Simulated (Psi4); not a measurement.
**CH3NO (formaldoxime): B3LYP/def2-TZVP (sweep point 3)**

What is the vertical ionisation energy of CH3NO (formaldoxime) at B3LYP/def2-TZVP (sweep point 3)? 

The calculation is run with Psi4 1.11.

4 further runs of the same task are left out: 4 set aside as unsound or not needed.

**1. The structure to begin with**

The species is CH3NO (6 atoms), meant as a singlet with charge 0. As SMILES, `C=NO`. Geometry: relaxed at GFN2-xTB. This is one conformer, not always the lowest.

Bond lengths: C1–N2 1.256 Å, N2–O3 1.388 Å, C1–H4 1.076 Å, C1–H5 1.086 Å, O3–H6 0.968 Å. Angles: C1–N2–O3 116.0°, N2–C1–H4 116.5°, N2–C1–H5 124.3°, N2–O3–H6 104.7°, H4–C1–H5 119.2°.

**2. The energy at B3LYP/def2-TZVP (sweep point 3)**

File job.py:

```python
import psi4

psi4.set_memory(1600000000)
psi4.set_num_threads(1)
psi4.set_output_file('run.log', False)

geom = psi4.geometry("""
0 1
C     -1.22259611     0.54254037    -1.01688052
N     -0.09348475    -1.04581223     0.33801531
O      2.11666333    -0.21830116     1.48196102
H     -2.93882648    -0.08220309    -1.90943597
H     -0.57596963     2.46635715    -1.32707907
H      2.71419474    -1.66258104     2.43340033
units au
symmetry c1
""")

psi4.set_options({
    'basis': 'def2-TZVP',
    'puream': True,
    'scf_type': 'pk',
    'dft_radial_points': 35,
    'dft_spherical_points': 110,
})

energy_value = psi4.energy('b3lyp')
print('E =', round(energy_value, 9))
```

On the command line:

```sh
$ python job.py
```

run.log:

```text
[...]
  Running in c1 symmetry.
[...]
  Nuclear repulsion =   70.874148074418073
[...]
  Multiplicity = 1
[...]
  Nalpha       = 12
  Nbeta        = 12
[...]
    Number of basis functions: 111
[...]
   @RKS iter   1:  -169.68856722055889   -3.32826e-01   6.03345e-03 DIIS/ADIIS
[...]
   @RKS iter   8:  -169.88800888154654   -9.45031e-08   7.05261e-07 DIIS
[...]
    Orbital Energies [Eh]
    ---------------------
    Doubly Occupied:
       1A    -19.177369     2A    -14.377526     3A    -10.206973
       4A     -1.095694     5A     -0.875059     6A     -0.622223
       7A     -0.540529     8A     -0.478035     9A     -0.431954
      10A     -0.424244    11A     -0.283566    12A     -0.281614
[...]
  @RKS Final Energy:  -169.88800888154654
   => Energetics <=
    Nuclear Repulsion Energy =             70.8741480744180734
    One-Electron Energy =                -371.1452559125891639
    Two-Electron Energy =                 148.1789071359723664
    DFT Exchange-Correlation Energy =     -17.7958081793478371
    Empirical Dispersion Energy =           0.0000000000000000
    VV10 Nonlocal Energy =                  0.0000000000000000
    Total Energy =                       -169.8880088815465399
[...]
 Multipole Moments:
 ------------------------------------------------------------------------------------
     Multipole            Electronic (a.u.)      Nuclear  (a.u.)        Total (a.u.)
 ------------------------------------------------------------------------------------
 L = 1.  Multiply by 2.5417464519 to convert [e a0] to [Debye]
 Dipole X            :          0.9099785           -0.9562612           -0.0462827
 Dipole Y            :         -0.6830567            0.7195309            0.0364742
 Dipole Z            :          0.8622110           -0.9054154           -0.0432044
 Magnitude           :                                                    0.0730690
[...]
```

Standard output:

```text
E = -169.888008882
```

Wall time 5.7 s (1 thread of Intel Xeon Platinum 8375C at 2.90GHz (Ice Lake), shared host); peak memory 0.56 GiB.

**3. The doublet cation, same level**

File run.py:

```python
import psi4

psi4.set_memory(1600000000)
psi4.set_num_threads(1)
psi4.set_output_file('run.log', False)

geom = psi4.geometry("""
1 2
C     -1.22259611     0.54254037    -1.01688052
N     -0.09348475    -1.04581223     0.33801531
O      2.11666333    -0.21830116     1.48196102
H     -2.93882648    -0.08220309    -1.90943597
H     -0.57596963     2.46635715    -1.32707907
H      2.71419474    -1.66258104     2.43340033
units bohr
symmetry c1
""")

psi4.set_options({
    'basis': 'def2-TZVP',
    'reference': 'uks',
    'puream': True,
    'scf_type': 'pk',
    'dft_radial_points': 35,
    'dft_spherical_points': 110,
    'maxiter': 150,
})

e_tot = psi4.energy('B3LYP')
print('E =', round(e_tot, 9))
```

On the command line:

```sh
$ python run.py
```

run.log:

```text
[...]
  Running in c1 symmetry.
[...]
  Nuclear repulsion =   70.874148074418073
[...]
  Multiplicity = 2
[...]
  Nalpha       = 12
  Nbeta        = 11
[...]
    Number of basis functions: 111
[...]
   @UKS iter   1:  -169.38470649872798   -2.89652e-02   4.73845e-03 DIIS/ADIIS
[...]
   @UKS iter  10:  -169.49881645046077   -8.19513e-07   8.73831e-07 DIIS
[...]
   @S^2 Observed:                7.611263172E-01
[...]
    Orbital Energies [Eh]
    ---------------------
    Alpha Occupied:
       1A    -19.501335     2A    -14.759233     3A    -10.520686
       4A     -1.417229     5A     -1.202704     6A     -0.925361
       7A     -0.861633     8A     -0.803019     9A     -0.740452
      10A     -0.726098    11A     -0.648728    12A     -0.586113
    Alpha Virtual:
      13A     -0.314870    14A     -0.216219    15A     -0.166780
      16A     -0.128531    17A     -0.093089    18A     -0.056507
      19A     -0.008715    20A      0.004715    21A      0.055771
      22A      0.085437    23A      0.151204    24A      0.151625
      25A      0.190981    26A      0.200873    27A      0.211116
[...]
  @UKS Final Energy:  -169.49881645046077
   => Energetics <=
    Nuclear Repulsion Energy =             70.8741480744180734
    One-Electron Energy =                -363.6235104136981136
    Two-Electron Energy =                 140.7539347223593893
    DFT Exchange-Correlation Energy =     -17.5033888335401357
    Empirical Dispersion Energy =           0.0000000000000000
    VV10 Nonlocal Energy =                  0.0000000000000000
    Total Energy =                       -169.4988164504607653
[...]
 Multipole Moments:
 ------------------------------------------------------------------------------------
     Multipole            Electronic (a.u.)      Nuclear  (a.u.)        Total (a.u.)
 ------------------------------------------------------------------------------------
 L = 1.  Multiply by 2.5417464519 to convert [e a0] to [Debye]
 Dipole X            :          0.5265753           -0.9562612           -0.4296859
 Dipole Y            :         -0.7863879            0.7195309           -0.0668569
 Dipole Z            :          0.6484059           -0.9054154           -0.2570095
 Magnitude           :                                                    0.5051274
[...]
```

The script printed:

```text
E = -169.49881645
```

Wall time 7.5 s (1 thread of Intel Xeon Platinum 8375C at 2.90GHz (Ice Lake), shared host); peak memory 0.56 GiB.

**4. Summary of results**

At B3LYP/def2-TZVP (sweep point 3):

```
                                          quantity          value
                       singlet CH3NO: total energy  -169.88801 Eh
                      singlet CH3NO: dipole moment         0.19 D
                        singlet CH3NO: HOMO energy       -7.66 eV
                        singlet CH3NO: LUMO energy       -0.47 eV
                      singlet CH3NO: HOMO–LUMO gap        7.19 eV
                      doublet cation: total energy  -169.49882 Eh
doublet cation: HOMO energy (highest over α and β)      -15.70 eV
 doublet cation: LUMO energy (lowest over α and β)      -13.46 eV
                              doublet cation: ⟨S²⟩          0.761
vertical ionisation energy (to the doublet cation)      10.590 eV
```

The vertical ionisation energy comes to 10.59 eV (1022 kJ/mol). −ε(HOMO) before ionisation, 7.66 eV, is 2.93 eV below this ionisation energy.
